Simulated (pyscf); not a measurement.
F–Sb(F)–F (SMILES [F][Sb]([F])[F]) + SiH₄ (SMILES [SiH4]) → F–SbH–F (SMILES [F][SbH][F]) + F–SiH₃ (SMILES F[SiH3]), a four-centre exchange (singlet surface; F–Sb, H–Si broken, H–Sb, F–Si formed). PySCF, gas phase, ωB97X-D3(BJ)/def2-SVP geometries. Energies in kcal/mol from the separated reactants.

Small-basis levels: PySCF, no dispersion term, spherical d functions. AM1 to PM7: differences of heats of formation from MOPAC, which are fitted to 298 K values and so differ in kind from electronic energies by zero-point and thermal terms. GFN2-xTB: tblite. Cost: rough CPU time at the saddle relative to B3LYP/6-31G*+LANL2DZ, from one job on a shared machine.

| level | barrier | reaction energy | cost |
|---|---|---|---|
| HF/6-31G*+LANL2DZ | 39.9 | -6.5 | 0.1 |
| SVWN5/6-31G*+LANL2DZ | 12.1 | -2.5 | 1.0 |
| PBE/6-31G*+LANL2DZ | 21.6 | -2.3 | 1 |
| B3LYP/LANL2DZ | 33.6 | +8.5 | 0.7 |
| M06-2X/6-31G*+LANL2DZ | 24.3 | -4.9 | 3 |
| PBE/def2-SVP | 17.4 | -3.9 | 3 |
| B3LYP/def2-SVP | 22.7 | -6.6 | 2 |
| GFN2-xTB | 12.7 | -14.8 | – |
| PM7 | -30.8 | -26.6 | – |
| ωB97M-D3(BJ)/def2-TZVP | 23.6 | -7.0 | – |

Against the last row the barrier runs from -54.4 (PM7) to +16.4 kcal/mol (HF/6-31G*+LANL2DZ). At PM7 this geometry lies under both the separated reactants and the separated products, so the entry may be no barrier of that level: it is a single point on another level's saddle. ωB97M-D3(BJ)/def2-TZVP has limits of its own. On the product side the descent ends in a complex, 6.8 kcal/mol under the separated species and 33.8 kcal/mol under the saddle at ωB97X-D3(BJ)/def2-TZVP. At ωB97X-D3(BJ)/def2-TZVP the barrier from the zero used here is 20.9 kcal/mol. This is the saddle that the search found; another between the same sides may lie lower. In the def2 sets elements past Kr carry core potentials, without spin-orbit coupling.
